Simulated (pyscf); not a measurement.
**Four-centre exchange: `[BH2][NH2]` + `[NH3]` -> `[NH2][BH][NH2]` + `[H][H]`**

Gas phase, singlet surface, charge 0. Bonds broken: B1–H3, N7–H8. Bonds formed: B1–N7, H3–H8. PySCF, gas phase, ωB97X-D3(BJ)/def2-SVP geometries.

Transition state (Å):

```xyz
10

B     -1.1673     0.1736    -0.3025
N     -1.2690     0.5777     1.0896
H     -1.3817    -1.2796    -0.5231
H     -1.9554     0.6467    -1.0966
H     -0.7003     0.1070     1.7857
H     -2.2034     0.7313     1.4519
N      0.3023     0.0564    -0.9015
H     -0.4390    -1.0142    -0.9060
H      0.5242     0.6546    -1.6926
H      1.0531     0.0615    -0.2152
```

One imaginary mode, 1530i cm⁻¹; descent along it reached the two sides named, in the forms told below.

```csv
bond,change,reactant side (Å),saddle,product side
B1–H3,breaks,1.233,1.485,4.1
N7–H8,breaks,1.021,1.302,2.7
B1–N7,forms,1.706,1.591,1.420
H3–H8,forms,2.6,1.052,0.761
```

Electronic energies relative to the separated reactants (kJ/mol):

```csv
level,barrier,reaction energy,reverse barrier
ωB97X-D3(BJ)/def2-TZVP,139.3,-71.3,210.7
PBE/def2-TZVP,114.3,-71.5,185.8
r²SCAN/def2-TZVP,121.7,-76.8,198.5
B3LYP-D3(BJ)/def2-TZVP,140.7,-73.3,214.0
PBE0-D3(BJ)/def2-TZVP,119.3,-72.6,191.9
M06-2X/def2-TZVP,136.5,-80.0,216.5
ωB97M-D3(BJ)/def2-TZVP,137.4,-71.5,208.9
HF/def2-TZVP,215.5,-60.3,275.8
```

With ωB97M-D3(BJ)/def2-TZVP energies and thermal terms (ideal gas, 1 atm, RRHO with modes under 100 cm⁻¹ raised to 100, one conformer, R ln 2 for chiral ones without a mode under 150 cm⁻¹), in kJ/mol:

```json
[
 {"T (K)": "298", "ΔH‡": "128.8", "ΔG‡": "170.4", "ΔH": "-85.2", "ΔG": "-77.0"},
 {"T (K)": "600", "ΔH‡": "129.6", "ΔG‡": "212.5", "ΔH": "-79.3", "ΔG": "-71.0"},
 {"T (K)": "900", "ΔH‡": "132.8", "ΔG‡": "253.4", "ΔH": "-74.6", "ΔG": "-68.0"},
 {"T (K)": "1200", "ΔH‡": "136.6", "ΔG‡": "293.0", "ΔH": "-71.1", "ΔG": "-66.3"}
]
```

On the reactant side the descent ends in an adduct with a B–N contact, 22.4 kJ/mol under the separated species and 161.7 kJ/mol under the saddle at ωB97X-D3(BJ)/def2-TZVP. What is counted as formed (B–N) is already present as a longer contact in the reactant adduct; forming that adduct is a step of its own. At the saddle there is also a short B–H contact that neither side keeps. The same reactants can also swap their nitrogens over a lower saddle, which gives H₂B–NH₂ + NH₃ back and so no new product (barrier +56.0 kJ/mol at ωB97M-D3(BJ)/def2-TZVP, against +137.4 kJ/mol here). This is the saddle that the search found; another between the same sides may lie lower.
